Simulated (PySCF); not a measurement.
# PBE/STO-6G run of AlH2ClF− (SMILES [F][AlH2-][Cl])

What is the vertical ionisation energy of AlH2ClF− at PBE/STO-6G? The job is set up through a Python script.

The results are computed with PySCF 2.14.0.

5 further runs of the same task are left out: 5 set aside as unsound or not needed.

## 1. The structure to begin with

AlH2ClF− has 5 atoms, charge -1, and is taken as a singlet. SMILES: `[F][AlH2-][Cl]`. Geometry: a GFN2-xTB relaxation, a rough one for these elements and not checked as a minimum.

Bond lengths: F1–Al2 1.693 Å, Al2–Cl3 2.112 Å, Al2–H4 1.585 Å, Al2–H5 1.585 Å. Angles: F1–Al2–Cl3 110.6°, F1–Al2–H4 109.3°, F1–Al2–H5 109.3°, Cl3–Al2–H4 107.1°, Cl3–Al2–H5 107.2°, H4–Al2–H5 113.5°.

## 2. A single-point energy at PBE/STO-6G

calc.py

```python
from pyscf import gto, dft

mol = gto.M(
    atom='''
F       -1.193270       0.114160       1.228710
Al      -0.086940       0.062310      -0.052380
Cl       1.653880      -0.992940       0.511330
H       -0.732650      -0.721820      -1.269020
H        0.358980       1.538300      -0.418630
''',
    verbose=3,
    basis='sto-6g',
    max_memory=1860,
    charge=-1,
)

mf = dft.RKS(mol)
mf.xc = 'pbe'
mf.conv_tol = 1e-10
mf.grids.level = 5
mf.kernel()
if not mf.converged:
    mf = mf.newton().run(mf.mo_coeff, mf.mo_occ)

e_tot = mf.e_tot
print('E(%s) = %.9f' % ('PBE', e_tot))
```

On the command line:

```sh
$ OMP_NUM_THREADS=1 python calc.py
```

Standard output:

```text
converged SCF energy = -800.216095980771
E(PBE) = -800.216095981
```

It took 3.9 s on 1 thread of Arm Neoverse V2, shared host; peak memory 0.22 GiB.

## 3. Doublet neutral AlH2ClF, same level

calc.py

```python
from pyscf import gto, dft

system = gto.Mole()
system.atom = '''
F       -1.193270       0.114160       1.228710
Al      -0.086940       0.062310      -0.052380
Cl       1.653880      -0.992940       0.511330
H       -0.732650      -0.721820      -1.269020
H        0.358980       1.538300      -0.418630
'''
system.max_memory = 1860
system.basis = 'sto-6g'
system.spin = 1
system.verbose = 3
system.build()

calc0 = dft.UKS(system, xc='pbe')
calc0.conv_tol = 1e-10
calc0.grids.level = 5
calc0.kernel()
if not calc0.converged:
    calc0 = calc0.newton().run(calc0.mo_coeff, calc0.mo_occ)

etot = calc0.e_tot
print(f'total energy: {etot:.8f} hartree')
```

On the command line:

```sh
$ OMP_NUM_THREADS=1 python calc.py
```

Standard output:

```text
WARN: HOMO -0.325826824426051 >= LUMO -0.325826824426052

converged SCF energy = -800.212888842498  <S^2> = 0.75281483  2S+1 = 2.0028129
total energy: -800.21288884 hartree
```

It took 8.4 s on 1 thread of Arm Neoverse V2, shared host; peak memory 0.23 GiB.

## 4. Outcome

Level: PBE/STO-6G.

| quantity | value |
| --- | --- |
| singlet AlH2ClF−: total energy | -800.21610 Eh |
| singlet AlH2ClF−: HOMO energy | 4.96 eV |
| singlet AlH2ClF−: LUMO energy | 13.85 eV |
| singlet AlH2ClF−: HOMO–LUMO gap (to an unbound level, set by the basis) | 8.89 eV |
| doublet neutral AlH2ClF: total energy | -800.21289 Eh |
| doublet neutral AlH2ClF: dipole moment | 2.62 D |
| doublet neutral AlH2ClF: HOMO energy (highest over α and β) | -4.82 eV |
| doublet neutral AlH2ClF: LUMO energy (lowest over α and β) | -4.25 eV |
| doublet neutral AlH2ClF: ⟨S²⟩ | 0.753 |
| vertical detachment energy (to the doublet neutral) | 0.087 eV |

In words: The vertical ionisation energy comes to 0.09 eV (8.4 kJ/mol). −ε(HOMO) before ionisation, -4.96 eV, is 5.04 eV below this ionisation energy. In a minimal basis such a difference can be off by several eV, whatever the method. Mulliken charges (singlet AlH2ClF−) run from -0.62 on Cl3 to +0.67 on Al2; they depend strongly on the basis. Mulliken charges (doublet neutral AlH2ClF) run from -0.38 on Cl3 to +0.81 on Al2.
